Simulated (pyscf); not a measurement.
SnH₃• + GeH₄ -> H₃Ge–SnH₃ + H• (substitution at Ge; doublet surface; Ge–H broken, Ge–Sn formed). PySCF, gas phase, ωB97X-D3(BJ)/def2-SVP geometries. Energies in eV from the separated reactants.

| level | barrier | reaction energy |
|---|---|---|
| ωB97X-D3(BJ)/def2-TZVP | … | … |
| PBE/def2-TZVP | 0.91 | +0.95 |
| B3LYP-D3(BJ)/def2-TZVP | … | +1.07 |
| PBE0-D3(BJ)/def2-TZVP | 0.92 | +0.89 |
| ωB97M-D3(BJ)/def2-TZVP | 1.21 | +1.07 |
| HF/def2-TZVP | 1.72 | +1.02 |

Task: Some entries are withheld; supply them.

Result: 
- ωB97X-D3(BJ)/def2-TZVP, barrier: 0.84
- ωB97X-D3(BJ)/def2-TZVP, reaction energy: +0.68
- B3LYP-D3(BJ)/def2-TZVP, barrier: 1.05

At PBE, B3LYP-D3(BJ) this geometry lies under the product side: in single points on another level's saddle the reverse barrier vanishes, and the forward threshold there is about the reaction energy. One saddle was located; it need not be the lowest between these sides. The angle at the attacked Ge is 64° (front-side attack). Elements up to Kr have no core potential and no relativistic terms here. Elements past Kr carry the def2 core potentials, without spin-orbit coupling.
